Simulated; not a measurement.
in.yaml

```yaml
crystal:
  periodic: [false, false, false]
  atoms:
    - {symbol: B, position_ang: [0.081988, -0.789049, -0.352146]}
    - {symbol: B, position_ang: [-0.082886, 0.077830, 0.956608]}
    - {symbol: B, position_ang: [-0.006266, 0.669175, -0.796168]}
    - {symbol: H, position_ang: [0.076843, 0.450958, 2.056200]}
basis:
  gaussian: {orbitals: cc-pVDZ}
magnetization: {spin_polarized: true, initial_magnetization: 2}
correlation: {method: bccd, electrons: outside_noble_gas}
```

```sh
$ dft run in.yaml --threads 1 --pin off --events-out ev --progress --plain --max-ram 2393MiB
```

Question: Roughly how long does this take on 1 thread of Arm Neoverse V2, shared host, and how much host memory?

Answer: 6 s wall and 0.15 GiB.

```
441 factors; integrals over basis functions are off by at most 9.0e-4 eV
mean field evaluation 1: about -2023.1827 eV, gradient 1.0e1 eV
mean field evaluation 2: about -2023.1846 eV, gradient 1.0e1 eV
mean field evaluation 4: about -2024.5880 eV, gradient 1.9e0 eV
mean field evaluation 8: about -2024.7696 eV, gradient 3.4e-1 eV
mean field evaluation 16: about -2024.8499 eV, gradient 1.1e-1 eV
mean field evaluation 32: about -2024.7824 eV, gradient 3.2e-1 eV
mean field evaluation 64: about -2024.7932 eV, gradient 6.1e-1 eV
mean field evaluation 96: about -2024.8367 eV, gradient 4.6e-1 eV
mean field evaluation 128: about -2023.0159 eV, gradient 9.1e-4 eV
mean field evaluation 160: about -2023.9911 eV, gradient 4.3e-2 eV
...
cycle  10  -6.16233632 eV  change   -3.5e-5 eV  update   4.6e-4
cycle  11  -6.16223287 eV  change    1.0e-4 eV  update   3.4e-4
cycle  12  -6.16230994 eV  change   -7.7e-5 eV  update   2.5e-4
cycle  13  -6.16237616 eV  change   -6.6e-5 eV  update   1.7e-4
cycle  14  -6.16241168 eV  change   -3.6e-5 eV  update   1.0e-4
cycle  15  -6.16242015 eV  change   -8.5e-6 eV  update   6.9e-5
cycle  16  -6.16240727 eV  change    1.3e-5 eV  update   4.3e-5
cycle  17  -6.16240883 eV  change   -1.6e-6 eV  update   2.3e-5
cycle  18  -6.16240706 eV  change    1.8e-6 eV  update   1.2e-5
cycle  19  -6.16240776 eV  change   -7.0e-7 eV  update   8.6e-6
Total energy: -2031.01292670 eV, -74.6383483862 hartree
```
